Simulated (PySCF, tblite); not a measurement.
# H₃OF₂−, an ion with solvent molecules as drawn: NMR shifts, interaction energy, infrared bands, spin-spin couplings and core binding energies

Wanted: the NMR shifts, interaction energy, infrared bands, spin-spin couplings and core binding energies for `[OH-]` with 2 × `F`.

Computed with tblite 0.8.0 and PySCF 2.14.0; each step states its level. No surroundings beyond the atoms listed, unless a continuum is named. Atoms count from 0, parts from 1.

## Step 1: The system as given

6 atoms, charge -1, multiplicity 1; geometry: parts in contact. Parts: 1 = atoms 0–1, `[OH-]`, charge -1; 2 = atoms 2–3, `F`, charge 0; 3 = atoms 4–5, `F`, charge 0. In the given geometry H3 has moved to O0 of another part (0.98 Å), so values for the parts refer to these atom groups.

## Step 2: Bringing the parts together with GFN2-xTB

What the job is given:

```
{"job": {"kind": "dock", "xc": "GFN2-xTB", "basis": "xTB"}, "charge": -1, "multiplicity": 1, "parts": [{"atoms": "0-1", "charge": -1, "multiplicity": 1}, {"atoms": "2-3", "charge": 0, "multiplicity": 1}, {"atoms": "4-5", "charge": 0, "multiplicity": 1}]}
O      0.974680     0.181680     0.206833
H      0.032622     0.268402     0.039706
F      1.156839     2.220579    -1.541682
H      1.337693     0.839605    -0.417070
F     -0.791280     1.328674    -2.309806
H      0.148884     1.756476    -1.967629
```

With the program's defaults for keys left out, this is: GFN2-xTB search for minima from random contacts, gas phase.

The run is started by

```bash
$ OMP_NUM_THREADS=1 python cluster_run.py task.json out
```

This one command runs all jobs of the session in turn.

Standard output:

```text
step      E/eV     max force
  0    -416.19697    0.126
  1    -416.19760    0.116
  2    -416.20131    0.141
  3    -416.20198    0.140
  4    -416.20481    0.143
  5    -416.20618    0.180
  6    -416.20859    0.222
  7    -416.21272    0.300
  8    -416.21850    0.262
  9    -416.22154    0.120
 10    -416.22236    0.088
 11    -416.22281    0.107
 12    -416.22326    0.082
 13    -416.22426    0.112
 14    -416.22482    0.130
 15    -416.22530    0.107
 16    -416.22562    0.063
 17    -416.22580    0.028
 18    -416.22586    0.036
 19    -416.22592    0.042
 20    -416.22603    0.050
 21    -416.22618    0.047
 22    -416.22635    0.052
 23    -416.22652    0.049
 24    -416.22672    0.055
 25    -416.22702    0.089
 26    -416.22765    0.117
 27    -416.22804    0.076
 28    -416.22822    0.032
 29    -416.22830    0.035
 30    -416.22840    0.039
 31    -416.22859    0.044
 32    -416.22901    0.057
 33    -416.22972    0.081
 34    -416.23070    0.119
 35    -416.23087    0.125
 36    -416.23243    0.101
 37    -416.23334    0.081
 38    -416.23403    0.065
 39    -416.23428    0.042
 40    -416.23441    0.032
 41    -416.23448    0.021
 42    -416.23453    0.011

distinct minima (kcal/mol above the one taken): 0.00 5.77
by PBE0-D3(BJ)/def2-SVP single points: 0.00 11.62
binding energy -105.998 kcal/mol
```

Step by step: (not every step is listed)

```tsv
step	energy from step 0 (eV)	largest force (eV/Å)
0	0.0000	0.1260
1	-0.0006	0.1153
2	-0.0043	0.1413
3	-0.0050	0.1401
4	-0.0078	0.1430
5	-0.0092	0.1798
6	-0.0116	0.2221
7	-0.0157	0.2996
8	-0.0215	0.2622
10	-0.0254	0.0874
12	-0.0263	0.0821
14	-0.0279	0.1300
16	-0.0286	0.0631
18	-0.0289	0.0354
20	-0.0291	0.0496
22	-0.0294	0.0519
24	-0.0297	0.0558
26	-0.0307	0.1167
28	-0.0312	0.0319
30	-0.0314	0.0394
32	-0.0320	0.0565
34	-0.0337	0.1196
36	-0.0355	0.1014
37	-0.0364	0.0816
38	-0.0371	0.0646
39	-0.0373	0.0414
40	-0.0374	0.0315
41	-0.0375	0.0214
42	-0.0376	0.0103
```

Distances of close pairs at the start and the end, largest changes first:

```tsv
bond	before (Å)	after (Å)	change (Å)
F4–H5	1.088	1.129	+0.041
F2–H5	1.189	1.149	-0.039
O0–H3	0.977	0.969	-0.007
O0–H1	0.961	0.966	+0.006
```

The start already departs from the parts as drawn, at F2–H3, O0–H3.

Contacts between the parts in the structure taken on (a selection, picked against the atoms' radii; other short pairs can be missing):

```tsv
atoms	distance (Å)	kind (by distance and angle)	angle (°)
O0···H3	0.97	bonding distance	–
H1···F4	2.07	hydrogen bond	138
```

Minima and a leading contact of each: 0.00 kcal/mol, O0···H3 0.97 Å (bond); 5.78 kcal/mol, O0···H5 1.23 Å (hydrogen bond).

## Step 3: Geometry optimisation at PBE0-D3(BJ)/def2-TZVPD

What the job is given:

```
{"job": {"xc": "PBE0", "basis": "def2-TZVPD", "d3": "d3bj", "grid": 2, "kind": "geom", "shake": 0.01}, "charge": -1, "multiplicity": 1, "parts": [{"atoms": "0-1", "charge": -1, "multiplicity": 1}, {"atoms": "2-3", "charge": 0, "multiplicity": 1}, {"atoms": "4-5", "charge": 0, "multiplicity": 1}]}
O      0.846532     0.229706     0.202581
H      0.007434     0.226528    -0.325382
F      1.237337     2.209023    -1.754539
H      1.348961     0.956160    -0.265661
F     -0.779191     1.205391    -1.976455
H      0.219405     1.736602    -1.893283
```

Standard output:

```text
step   0  E = -276.67317075  max force = 0.019572
step   1  E = -276.67448095  max force = 0.006993
step   2  E = -276.67457610  max force = 0.005831
step   3  E = -276.67467832  max force = 0.002276
step   4  E = -276.67471987  max force = 0.000869
step   5  E = -276.67472306  max force = 0.000118
optimisation converged
```

Wall time 40 s (1 thread of Arm Neoverse N1, shared host); peak memory 0.56 GiB.

Along the way:

```tsv
step	energy from step 0 (eV)	largest force component (eV/Å)
0	0.0000	1.0064
1	-0.0357	0.3596
2	-0.0382	0.2998
3	-0.0410	0.1170
4	-0.0422	0.0447
5	-0.0422	0.0061
```

Distances of close pairs at the start and the end, largest changes first:

```tsv
bond	before (Å)	after (Å)	change (Å)
F4–H5	1.134	1.167	+0.032
O0–H3	1.000	0.968	-0.031
O0–H1	0.991	0.977	-0.015
F2–H5	1.131	1.119	-0.012
```

The end geometry stands in the next job.

```tsv
at the end point	value
point group (found at 0.08 Å tolerance)	Cs
rotational constants (GHz, main isotopes)	10.097, 6.495, 3.953
```

Contacts at the end point (a selection, picked against the atoms' radii; other short pairs can be missing):

```tsv
atoms	distance (Å)	kind (by distance and angle)	angle (°)
O0···H3	0.97	bonding distance	–
H1···F4	1.85	hydrogen bond	149
```

Against the parts relaxed at this level the binding energy is -86.65 kcal/mol, without counterpoise. A hydrogen has moved between the parts, so this holds the energy of that transfer.

## Step 4: Shielding tensors: PBE0/aug-pcSseg-2

What the job is given:

```
{"job": {"kind": "nmr", "xc": "PBE0", "basis": "aug-pcSseg-2"}, "charge": -1, "multiplicity": 1, "parts": [{"atoms": "0-1", "charge": -1, "multiplicity": 1}, {"atoms": "2-3", "charge": 0, "multiplicity": 1}, {"atoms": "4-5", "charge": 0, "multiplicity": 1}]}
O      0.755220     0.197281     0.171477
H      0.013574     0.294735    -0.456658
F      1.250233     2.273254    -1.750553
H      1.326425     0.892952    -0.185692
F     -0.731484     1.151474    -1.917416
H      0.266754     1.753456    -1.873904
```

Level: GIAO PBE0/aug-pcSseg-2 NMR shielding, non-relativistic, gas phase.

Standard output:

```text
coarse grid: 5120 points
cycle   1  E = -276.4924138361  dE = -1.995e-01  |g| = 1.050e+00  |ddm| = 1.443e+00
cycle   2  E = -276.2488479196  dE =  2.436e-01  |g| = 1.643e+00  |ddm| = 1.542e+00
cycle   3  E = -276.6761645307  dE = -4.273e-01  |g| = 3.524e-02  |ddm| = 1.006e+00
cycle   4  E = -276.6763219510  dE = -1.574e-04  |g| = 2.038e-02  |ddm| = 4.710e-02
cycle   5  E = -276.6763692164  dE = -4.727e-05  |g| = 1.012e-02  |ddm| = 2.254e-02
cycle   6  E = -276.6763849864  dE = -1.577e-05  |g| = 1.229e-03  |ddm| = 6.568e-03
cycle   7  E = -276.6763851353  dE = -1.489e-07  |g| = 7.701e-04  |ddm| = 1.098e-03
final grid: 50536 points
cycle   8  E = -276.6736599560  dE = -9.425e-05  |g| = 3.831e-03  |ddm| = 1.709e-01
cycle   9  E = -276.6736590901  dE =  8.660e-07  |g| = 4.493e-03  |ddm| = 7.224e-03
cycle  10  E = -276.6736618381  dE = -2.748e-06  |g| = 5.465e-04  |ddm| = 2.410e-03
cycle  11  E = -276.6736618769  dE = -3.875e-08  |g| = 9.738e-05  |ddm| = 3.209e-04
cycle  12  E = -276.6736618775  dE = -6.645e-10  |g| = 6.880e-05  |ddm| = 1.191e-04
cycle  13  E = -276.6736618783  dE = -7.628e-10  |g| = 7.211e-06  |ddm| = 4.203e-05
converged SCF energy = -276.6736618783

GIAO shielding tensors (ppm)
atom      isotropic    diamagn.    paramagn.     s11        s22        s33       span
  0 O      318.995     387.598     -68.603    283.043    322.994    350.949     67.906
  1 H       26.804      27.092      -0.289     14.683     20.428     45.300     30.618
  2 F      378.492     489.270    -110.778    328.089    348.326    459.061    130.972
  3 H       29.061      29.990      -0.929     18.584     24.790     43.809     25.225
  4 F      370.265     485.923    -115.658    316.931    352.913    440.952    124.021
  5 H       13.684      17.594      -3.910     -5.798     -1.475     48.324     54.123

== part 1 alone, relaxed ==
coarse grid: 1712 points
cycle   1  E = -75.5181325405  dE =  4.143e-02  |g| = 1.028e+00  |ddm| = 7.459e-01
cycle   2  E = -71.3253550937  dE =  4.193e+00  |g| = 2.940e+00  |ddm| = 7.090e+01
cycle   3  E = -75.6976095596  dE = -4.372e+00  |g| = 4.326e-01  |ddm| = 7.090e+01
cycle   4  E = -75.7499373723  dE = -5.233e-02  |g| = 7.453e-02  |ddm| = 3.511e-01
cycle   5  E = -75.7508830272  dE = -9.457e-04  |g| = 3.185e-02  |ddm| = 8.224e-02
cycle   6  E = -75.7510430141  dE = -1.600e-04  |g| = 1.462e-02  |ddm| = 1.743e-02
cycle   7  E = -75.7510802719  dE = -3.726e-05  |g| = 5.612e-03  |ddm| = 5.848e-03
cycle   8  E = -75.7510866024  dE = -6.330e-06  |g| = 2.701e-04  |ddm| = 3.712e-03
final grid: 16584 points
cycle   9  E = -75.7474490431  dE = -1.282e-05  |g| = 3.924e-03  |ddm| = 1.047e-02
cycle  10  E = -75.7474369684  dE =  1.207e-05  |g| = 8.751e-03  |ddm| = 6.821e-03
cycle  11  E = -75.7474517658  dE = -1.480e-05  |g| = 3.122e-04  |ddm| = 5.107e-03
cycle  12  E = -75.7474517853  dE = -1.948e-08  |g| = 1.338e-05  |ddm| = 1.876e-04
cycle  13  E = -75.7474517854  dE = -7.152e-11  |g| = 5.488e-06  |ddm| = 1.709e-05
converged SCF energy = -75.7474517854

GIAO shielding tensors (ppm)
atom      isotropic    diamagn.    paramagn.     s11        s22        s33       span
  0 O      373.758     393.006     -19.247    355.161    355.162    410.952     55.790
  1 H       36.397      35.438       0.959     30.038     30.038     49.114     19.076

== part 2 alone, relaxed ==
coarse grid: 1712 points
cycle   1  E = -100.3588245682  dE = -3.852e-02  |g| = 4.981e-01  |ddm| = 7.156e-01
cycle   2  E = -100.3193802631  dE =  3.944e-02  |g| = 7.426e-01  |ddm| = 4.562e-01
cycle   3  E = -100.3985819911  dE = -7.920e-02  |g| = 2.373e-02  |ddm| = 2.579e-01
cycle   4  E = -100.3986591065  dE = -7.712e-05  |g| = 4.347e-03  |ddm| = 1.029e-02
cycle   5  E = -100.3986609528  dE = -1.846e-06  |g| = 3.782e-04  |ddm| = 1.358e-03
final grid: 16976 points
cycle   6  E = -100.3950188902  dE = -2.846e-05  |g| = 3.577e-03  |ddm| = 1.611e-02
cycle   7  E = -100.3950175544  dE =  1.336e-06  |g| = 4.673e-03  |ddm| = 2.360e-03
cycle   8  E = -100.3950205049  dE = -2.951e-06  |g| = 1.983e-04  |ddm| = 1.495e-03
cycle   9  E = -100.3950205097  dE = -4.797e-09  |g| = 1.617e-05  |ddm| = 5.649e-05
cycle  10  E = -100.3950205097  dE = -3.395e-11  |g| = 3.137e-06  |ddm| = 1.013e-05
converged SCF energy = -100.3950205097

GIAO shielding tensors (ppm)
atom      isotropic    diamagn.    paramagn.     s11        s22        s33       span
  0 F      410.885     466.558     -55.673    375.562    375.563    481.531    105.969
  1 H       29.183      29.146       0.037     21.766     21.766     44.017     22.251
```

Wall time 24 s (1 thread of Arm Neoverse N1, shared host); peak memory 0.71 GiB.

No reference compound was run at this level, so shieldings alone are listed. Each atom is listed at this fixed geometry, with no averaging over motion; a spectrum would average atoms that exchange fast.

```tsv
atoms	σ (ppm)
H5	13.68
H1	26.80
H3	29.06
O0	319.0
F4	370.3
F2	378.5
```

The run also stored atomic charges by several schemes (e):

```tsv
atoms	IAO	Hirshfeld	ESP fit
O0	-0.82	-0.40	-0.89
F2	-0.66	-0.41	-0.65
F4	-0.66	-0.41	-0.67
```

Mulliken charges and Mayer bond orders break down with diffuse functions, so they are left out here.

With diffuse functions Mulliken charges and Mayer bond orders lose their meaning; the other schemes are steadier.

(Continued in part 2 of 4.)
